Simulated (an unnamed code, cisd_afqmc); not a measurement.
System: SO2, charge 0, singlet. SO2 (sulfur dioxide, SMILES O=S=O).
B3LYP-D3(BJ)/def2-TZVP minimum from the unnamed code:
```
S
O 1 1.4386
O 1 1.4386 2 118.87
```

Atomisation energy term by term, kcal/mol (programs: unnamed code, cisd_afqmc). Radicals and triplets start from unrestricted determinants; spin-orbit coupling is neglected. Cores are frozen in correlated methods. Rows without X2C or -DK are non-relativistic. The Monte Carlo rows (phaseless AFQMC, CISD trial, step 0.005/hartree) carry one-sigma bars that omit the constraint's bias. Outlying blocks are dropped, and bars are widened where a walk drifts. Over all cases where full CI ran beside it in this data, AFQMC minus full CI had a median of +0.1 mEh and passed +0.4 mEh in a tenth of the cases. CBS(X,Y): correlation extrapolated as X^-3, Hartree-Fock from the larger set (Q,5: extrapolated as (X+1)exp(-9√X)). A bracket is a step between two methods taken in the basis named. '+ core + X2C': CCSD(T) terms for core correlation (cc-pwCVTZ, 1s frozen past Ne) and scalar relativity (cc-pVTZ-DK). The restricted determinant of O2S (O=S=O, singlet) is unstable towards broken spin symmetry in at least one set run.

```tsv
term	basis	kcal/mol
Hartree-Fock	CBS(cc-pV(Q+d)Z,cc-pV(5+d)Z)	109.07
CCSD correlation	CBS(cc-pV(Q+d)Z,cc-pV(5+d)Z)	133.83
(T)	CBS(cc-pV(Q+d)Z,cc-pV(5+d)Z)	16.25
CCSDT(Q) - CCSD(T)	cc-pV(T+d)Z	0.82
core correlation	cc-pwCVTZ	1.08
scalar relativity	X2C, cc-pVTZ-DK	-0.73
minus zero-point energy	B3LYP-D3(BJ)/def2-TZVP, harmonic	-4.40
sum: D0		255.9
```

The step beyond CCSD(T) by other levels: AFQMC/CISD in cc-pV(D+d)Z 1.54 ± 0.30; CCSDT(Q) in cc-pV(D+d)Z 1.67; AFQMC/CISD in cc-pV(T+d)Z 0.50 ± 0.32 kcal/mol.
